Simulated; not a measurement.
A nudged elastic band was laid between two geometries of AlFH2 (4 atoms, charge 0, multiplicity 1).

All numbers below come from RKS B3LYP-D4/def2-TZVP.

```
movable images  : 5
climbing image  : yes
spring          : 5.0 eV/Å²
optimiser       : quadratic models (default)
start path      : through a guess of the saddle point
force threshold : 0.05 eV/Å
iteration limit : 60
end points      : relaxed
```

Image 0:

```xyz
4
Properties=species:S:1:pos:R:3
Al 0.402 0.000 0.175
F 0.447 0.000 1.829
H 1.781 0.000 -0.576
H -1.017 0.000 -0.497
```

Image 6:

```xyz
4
Properties=species:S:1:pos:R:3
Al -0.045 0.000 -0.944
F 1.309 0.000 1.471
H 1.942 0.000 0.784
H -1.594 0.000 -0.380
```

**Question.** What changes between the two ends?

**Answer.** Bonds broken: Al1–F2, Al1–H3. Bonds formed: F2–H3. AlFH2 becomes AlH + FH.

**Question.** What energy profile does the band end with?

**Answer.** The forces met the threshold. The highest image is number 4 of 0 to 6, 3.47 eV above the first end and 0.47 eV above the last; the last end lies 3.00 eV above the first. Neighbouring images differ by up to 1.4 eV, so the band resolves the path poorly. A vibrational analysis at the climbing image gives one clearly imaginary mode, 1250i cm⁻¹: a first-order saddle point. The orbitals stay closed-shell, which can raise the energy where a bond breaks towards radicals; this wasn't checked here.

```csv
image,path coordinate (Å),energy (eV),Al1–F2 (Å),Al1–H3 (Å),F2–H3 (Å)
0,0.00,0.00,1.66,1.57,2.75
1,0.37,0.27,1.65,1.56,2.40
2,0.75,1.11,1.67,1.57,2.00
3,1.12,2.54,1.77,1.61,1.59
4,1.49,3.47,1.95,1.75,1.18
5,1.92,3.07,2.34,2.18,0.96
6,2.35,3.00,2.77,2.63,0.93
```

**Question.** What is the geometry of the highest image?

**Answer.** 
```xyz
4
Properties=species:S:1:pos:R:3
Al 0.245 0.000 -0.468
F 0.982 0.000 1.336
H 1.745 0.000 0.431
H -1.360 0.000 -0.367
```

The band took 8 iterations and roughly 40 core-seconds.

The run took 44 s on 1 thread of Arm Neoverse V2, on a shared host, peak memory 0.12 GiB.
